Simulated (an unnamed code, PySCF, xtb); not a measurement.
Pair of molecules: H2O (SMILES O) (first 3 atoms) with CH5N (SMILES CN); geometry from B3LYP-D3(BJ)/def2-TZVP, rigid monomers moved along the line of their centres of mass till H2···N5 is 2.20 Å.
(charge 0, multiplicity 1):
| atom | x (Å) | y (Å) | z (Å) |
|---|---|---|---|
| O | 0.0363 | 0.4871 | 0.4608 |
| H | -0.3013 | 0.5275 | 1.3802 |
| H | -0.5208 | -0.1525 | 0.0081 |
| C | 0.3407 | -0.4136 | 4.1085 |
| N | -0.5941 | 0.5735 | 3.5570 |
| H | 1.3244 | -0.2538 | 3.6676 |
| H | 0.0139 | -1.4133 | 3.8212 |
| H | 0.4375 | -0.3832 | 5.1996 |
| H | -0.3142 | 1.5148 | 3.8073 |
| H | -1.5286 | 0.4349 | 3.9227 |

Interaction energies are E(AB) − E(A) − E(B) at the monomers' geometry in the complex; basis-set methods are counterpoise corrected. Rows marked so take none.

Rows in 3-21G carry no dispersion term and start afresh at each structure.

Programs: the unnamed code with Gaussian orbitals; PySCF for 3-21G rows, the dispersion terms; xtb for the GFN methods. Values without a source in brackets are computed.

Problem. One of these levels gives -9.39 kcal/mol for the interaction energy. Which one is it?
A. r2SCAN-D3(BJ)/def2-TZVPPD
B. HF/3-21G (no counterpoise)
C. GFN1-xTB

Solution. B, HF/3-21G (no counterpoise). The others give -4.86 (GFN1-xTB), -6.90 (r2SCAN-D3(BJ)/def2-TZVPPD)
